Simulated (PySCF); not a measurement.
# NH3: NMR shifts at several levels of theory

Aim: compute the NMR shifts of NH3 (`N`) at several levels, and see how far they spread and what each costs.

Computed with PySCF 2.14.0, with density-fitted response routines of our own, on a single molecule in the gas phase. Atoms count from 0, in the outputs and in this text.

## (1) Starting geometry

4 atoms, charge 0, multiplicity 1; geometry from: PBE0-D3(BJ)/def2-SVP.

Bonds of the start (Å): N0–H1 1.02, N0–H2 1.02, N0–H3 1.02.

## (2) Shielding tensors: PBE0/pcSseg-0

What the job is given:

```
{"job": {"kind": "nmr", "xc": "PBE0", "basis": "pcSseg-0", "pop": false}, "charge": 0, "multiplicity": 1}
N      0.004882    -0.004355     0.303073
H      0.078569    -0.931059    -0.115780
H     -0.849338     0.398106    -0.081591
H      0.765859     0.537376    -0.105697
```

Level: GIAO PBE0/pcSseg-0 NMR shielding, non-relativistic, gas phase.

Output:

```text
coarse grid: 2928 points
cycle   1  E = -56.3164071675  dE = -9.675e-02  |g| = 3.016e-01  |ddm| = 1.441e+00
cycle   2  E = -56.3117850236  dE =  4.622e-03  |g| = 3.526e-01  |ddm| = 5.550e-01
cycle   3  E = -56.3373493566  dE = -2.556e-02  |g| = 6.667e-03  |ddm| = 3.088e-01
cycle   4  E = -56.3373602694  dE = -1.091e-05  |g| = 5.836e-04  |ddm| = 8.339e-03
cycle   5  E = -56.3373604083  dE = -1.389e-07  |g| = 4.020e-05  |ddm| = 1.629e-03
final grid: 27112 points
cycle   6  E = -56.3336815821  dE = -2.242e-06  |g| = 3.301e-03  |ddm| = 6.143e-03
cycle   7  E = -56.3336805927  dE =  9.894e-07  |g| = 4.035e-03  |ddm| = 6.193e-03
cycle   8  E = -56.3336838299  dE = -3.237e-06  |g| = 3.497e-05  |ddm| = 3.133e-03
cycle   9  E = -56.3336838306  dE = -6.936e-10  |g| = 2.568e-06  |ddm| = 1.152e-04
converged SCF energy = -56.3336838306

GIAO shielding tensors (ppm)
atom      isotropic    diamagn.    paramagn.     s11        s22        s33       span
  0 N      266.018     314.744     -48.725    226.221    285.915    285.918     59.697
  1 H       33.273      30.407       2.866     27.860     28.693     43.266     15.406
  2 H       33.273      30.408       2.866     27.860     28.693     43.266     15.406
  3 H       33.273      30.407       2.866     27.860     28.693     43.266     15.406
```

It took 0.2 s on 1 thread, shared host.

Shifts follow as δ = σ(reference) − σ, with reference shieldings (ppm) from runs at the same level and on the same kind of geometry: 1H TMS 32.83, 15N NH3 266.0. The references are single molecules in the gas phase, so shifts against H2O, NH3, PH3, H3PO4 or CFCl3 are not on the usual liquid scales and can be off by tens of ppm. This molecule is itself the reference for 15N, where its shift is zero by definition. Atoms listed in one row are averaged.

| atoms | environment | σ (ppm) | δ (ppm) |
| --- | --- | --- | --- |
| H1, H2, H3 | hydrogen on a nitrogen | 33.27 | -0.44 |
| N0 | nitrogen bonded to 3 H | 266.0 | 0.0 |

## (3) NMR shieldings: PBE0/pcSseg-3

What the job is given:

```
{"job": {"kind": "nmr", "xc": "PBE0", "basis": "pcSseg-3", "pop": false}, "charge": 0, "multiplicity": 1}
N      0.004882    -0.004355     0.303073
H      0.078569    -0.931059    -0.115780
H     -0.849338     0.398106    -0.081591
H      0.765859     0.537376    -0.105697
```

With the program's defaults for keys left out, this is: GIAO PBE0/pcSseg-3 NMR shielding, non-relativistic, gas phase.

Output:

```text
coarse grid: 2928 points
cycle   1  E = -56.4935687753  dE = -1.044e-01  |g| = 3.702e-01  |ddm| = 8.341e-01
cycle   2  E = -56.4663115567  dE =  2.726e-02  |g| = 5.220e-01  |ddm| = 5.843e-01
cycle   3  E = -56.5241524512  dE = -5.784e-02  |g| = 1.755e-02  |ddm| = 3.674e-01
cycle   4  E = -56.5242045610  dE = -5.211e-05  |g| = 3.819e-03  |ddm| = 1.284e-02
cycle   5  E = -56.5242071050  dE = -2.544e-06  |g| = 2.666e-04  |ddm| = 2.917e-03
final grid: 27112 points
cycle   6  E = -56.5207224726  dE = -6.568e-05  |g| = 6.040e-03  |ddm| = 7.009e-02
cycle   7  E = -56.5207163448  dE =  6.128e-06  |g| = 8.113e-03  |ddm| = 5.519e-03
cycle   8  E = -56.5207293416  dE = -1.300e-05  |g| = 2.016e-04  |ddm| = 3.557e-03
cycle   9  E = -56.5207293496  dE = -8.026e-09  |g| = 5.185e-05  |ddm| = 2.091e-04
cycle  10  E = -56.5207293501  dE = -5.133e-10  |g| = 4.072e-06  |ddm| = 5.050e-05
converged SCF energy = -56.5207293501

GIAO shielding tensors (ppm)
atom      isotropic    diamagn.    paramagn.     s11        s22        s33       span
  0 N      260.022     316.131     -56.110    230.603    274.730    274.732     44.129
  1 H       31.417      30.914       0.503     25.790     26.604     41.855     16.065
  2 H       31.417      30.915       0.502     25.790     26.604     41.855     16.065
  3 H       31.417      30.913       0.503     25.790     26.605     41.855     16.065
```

It took 2.8 s on 1 thread, shared host.

This run: δ N0 0.0, H1 -0.24 ppm (means over like atoms).

## (4) NMR shieldings: HF/pcSseg-1

What the job is given:

```
{"job": {"kind": "nmr", "xc": "HF", "basis": "pcSseg-1", "pop": false}, "charge": 0, "multiplicity": 1}
N      0.004882    -0.004355     0.303073
H      0.078569    -0.931059    -0.115780
H     -0.849338     0.398106    -0.081591
H      0.765859     0.537376    -0.105697
```

Method: GIAO HF/pcSseg-1 NMR shielding, non-relativistic, gas phase.

Output:

```text
final grid: 27112 points
cycle   1  E = -56.1699684892  dE = -1.619e-01  |g| = 2.363e-01  |ddm| = 1.386e+00
cycle   2  E = -56.1826412153  dE = -1.267e-02  |g| = 7.312e-02  |ddm| = 1.809e-01
cycle   3  E = -56.1837246108  dE = -1.083e-03  |g| = 2.327e-02  |ddm| = 4.972e-02
cycle   4  E = -56.1838705561  dE = -1.459e-04  |g| = 5.295e-03  |ddm| = 1.709e-02
cycle   5  E = -56.1838839448  dE = -1.339e-05  |g| = 1.124e-03  |ddm| = 7.119e-03
cycle   6  E = -56.1838852325  dE = -1.288e-06  |g| = 3.174e-04  |ddm| = 2.866e-03
cycle   7  E = -56.1838853391  dE = -1.067e-07  |g| = 2.741e-05  |ddm| = 1.081e-03
cycle   8  E = -56.1838853396  dE = -4.439e-10  |g| = 3.143e-06  |ddm| = 7.313e-05
converged SCF energy = -56.1838853396

GIAO shielding tensors (ppm)
atom      isotropic    diamagn.    paramagn.     s11        s22        s33       span
  0 N      265.717     312.868     -47.152    233.509    281.819    281.822     48.313
  1 H       31.510      30.719       0.792     25.570     26.415     42.545     16.975
  2 H       31.510      30.719       0.792     25.570     26.415     42.545     16.975
  3 H       31.510      30.718       0.792     25.570     26.415     42.545     16.975
```

Wall time 0.1 s (1 thread, shared host).

In short: δ N0 0.0, H1 0.18 ppm (means over like atoms).

## (5) Shielding tensors: PBE/pcSseg-1

What the job is given:

```
{"job": {"kind": "nmr", "xc": "PBE", "basis": "pcSseg-1", "pop": false}, "charge": 0, "multiplicity": 1}
N      0.004882    -0.004355     0.303073
H      0.078569    -0.931059    -0.115780
H     -0.849338     0.398106    -0.081591
H      0.765859     0.537376    -0.105697
```

Method: GIAO PBE/pcSseg-1 NMR shielding, non-relativistic, gas phase.

Output:

```text
coarse grid: 2928 points
cycle   1  E = -56.4230187588  dE = -5.479e-02  |g| = 4.704e-01  |ddm| = 1.428e+00
cycle   2  E = -56.3301143697  dE =  9.290e-02  |g| = 7.972e-01  |ddm| = 8.411e-01
cycle   3  E = -56.4707088941  dE = -1.406e-01  |g| = 2.461e-02  |ddm| = 5.615e-01
cycle   4  E = -56.4708326195  dE = -1.237e-04  |g| = 3.417e-03  |ddm| = 1.988e-02
cycle   5  E = -56.4708347726  dE = -2.153e-06  |g| = 2.817e-04  |ddm| = 2.383e-03
final grid: 27112 points
cycle   6  E = -56.4737734911  dE =  2.029e-06  |g| = 9.732e-03  |ddm| = 1.092e-02
cycle   7  E = -56.4737342843  dE =  3.921e-05  |g| = 1.698e-02  |ddm| = 1.566e-02
cycle   8  E = -56.4737927781  dE = -5.849e-05  |g| = 1.280e-04  |ddm| = 9.966e-03
cycle   9  E = -56.4737927810  dE = -2.898e-09  |g| = 1.195e-05  |ddm| = 9.342e-05
cycle  10  E = -56.4737927811  dE = -3.232e-11  |g| = 1.392e-06  |ddm| = 1.058e-05
converged SCF energy = -56.4737927811

GIAO shielding tensors (ppm)
atom      isotropic    diamagn.    paramagn.     s11        s22        s33       span
  0 N      265.060     310.677     -45.616    225.521    284.829    284.832     59.311
  1 H       31.766      30.554       1.212     26.194     26.971     42.132     15.938
  2 H       31.766      30.554       1.212     26.194     26.971     42.132     15.938
  3 H       31.766      30.554       1.212     26.194     26.971     42.132     15.938
```

Wall time 0.5 s (1 thread, shared host).

Key values: δ N0 0.0, H1 -0.57 ppm (means over like atoms).

## (6) Shielding tensors: KT2/pcSseg-1

What the job is given:

```
{"job": {"kind": "nmr", "xc": "KT2", "basis": "pcSseg-1", "pop": false}, "charge": 0, "multiplicity": 1}
N      0.004882    -0.004355     0.303073
H      0.078569    -0.931059    -0.115780
H     -0.849338     0.398106    -0.081591
H      0.765859     0.537376    -0.105697
```

Level: GIAO KT2/pcSseg-1 NMR shielding, non-relativistic, gas phase.

Output:

```text
coarse grid: 2928 points
cycle   1  E = -57.3643364799  dE = -5.507e-02  |g| = 4.464e-01  |ddm| = 1.431e+00
cycle   2  E = -57.2910253040  dE =  7.331e-02  |g| = 7.181e-01  |ddm| = 7.915e-01
cycle   3  E = -57.4089844832  dE = -1.180e-01  |g| = 1.916e-02  |ddm| = 5.180e-01
cycle   4  E = -57.4090622844  dE = -7.780e-05  |g| = 3.599e-03  |ddm| = 1.675e-02
cycle   5  E = -57.4090646128  dE = -2.328e-06  |g| = 3.978e-04  |ddm| = 2.304e-03
final grid: 27112 points
cycle   6  E = -57.3959916690  dE = -5.066e-05  |g| = 6.752e-03  |ddm| = 1.264e-02
cycle   7  E = -57.3959765874  dE =  1.508e-05  |g| = 1.069e-02  |ddm| = 1.028e-02
cycle   8  E = -57.3960007045  dE = -2.412e-05  |g| = 2.959e-04  |ddm| = 6.683e-03
cycle   9  E = -57.3960007233  dE = -1.877e-08  |g| = 3.473e-05  |ddm| = 2.007e-04
cycle  10  E = -57.3960007235  dE = -2.487e-10  |g| = 4.152e-06  |ddm| = 2.670e-05
converged SCF energy = -57.3960007235

GIAO shielding tensors (ppm)
atom      isotropic    diamagn.    paramagn.     s11        s22        s33       span
  0 N      264.304     311.116     -46.812    227.949    282.480    282.482     54.533
  1 H       31.758      30.594       1.163     26.193     27.040     42.039     15.846
  2 H       31.758      30.595       1.163     26.193     27.040     42.039     15.846
  3 H       31.757      30.594       1.163     26.193     27.040     42.039     15.846
```

Run time: 0.4 s. Hardware: 1 thread, shared host.

In short: δ N0 0.0, H1 -0.58 ppm (means over like atoms).

## (7) Shielding tensors: KT3/pcSseg-1

What the job is given:

```
{"job": {"kind": "nmr", "xc": "KT3", "basis": "pcSseg-1", "pop": false}, "charge": 0, "multiplicity": 1}
N      0.004882    -0.004355     0.303073
H      0.078569    -0.931059    -0.115780
H     -0.849338     0.398106    -0.081591
H      0.765859     0.537376    -0.105697
```

With the program's defaults for keys left out, this is: GIAO KT3/pcSseg-1 NMR shielding, non-relativistic, gas phase.

Output:

```text
coarse grid: 2928 points
cycle   1  E = -57.3152540867  dE = -5.586e-02  |g| = 4.621e-01  |ddm| = 1.439e+00
cycle   2  E = -57.2356580252  dE =  7.960e-02  |g| = 7.427e-01  |ddm| = 8.719e-01
cycle   3  E = -57.3631577652  dE = -1.275e-01  |g| = 1.992e-02  |ddm| = 5.766e-01
cycle   4  E = -57.3632418956  dE = -8.413e-05  |g| = 3.603e-03  |ddm| = 1.852e-02
cycle   5  E = -57.3632443180  dE = -2.422e-06  |g| = 3.785e-04  |ddm| = 2.369e-03
final grid: 27112 points
cycle   6  E = -57.3508349178  dE = -5.507e-05  |g| = 2.087e-03  |ddm| = 1.309e-02
cycle   7  E = -57.3508346746  dE =  2.432e-07  |g| = 2.150e-03  |ddm| = 2.275e-03
cycle   8  E = -57.3508355463  dE = -8.717e-07  |g| = 6.129e-04  |ddm| = 1.670e-03
cycle   9  E = -57.3508356289  dE = -8.261e-08  |g| = 3.743e-05  |ddm| = 4.261e-04
cycle  10  E = -57.3508356292  dE = -2.858e-10  |g| = 4.975e-06  |ddm| = 2.879e-05
converged SCF energy = -57.3508356292

GIAO shielding tensors (ppm)
atom      isotropic    diamagn.    paramagn.     s11        s22        s33       span
  0 N      262.010     310.236     -48.226    225.867    280.080    280.083     54.216
  1 H       31.828      30.661       1.168     26.323     27.234     41.928     15.605
  2 H       31.828      30.661       1.168     26.323     27.234     41.928     15.605
  3 H       31.828      30.661       1.168     26.323     27.234     41.928     15.605
```

Run time: 0.5 s. Hardware: 1 thread, shared host.

Key values: δ N0 0.0, H1 -0.51 ppm (means over like atoms).

[end of part 1 of 2]
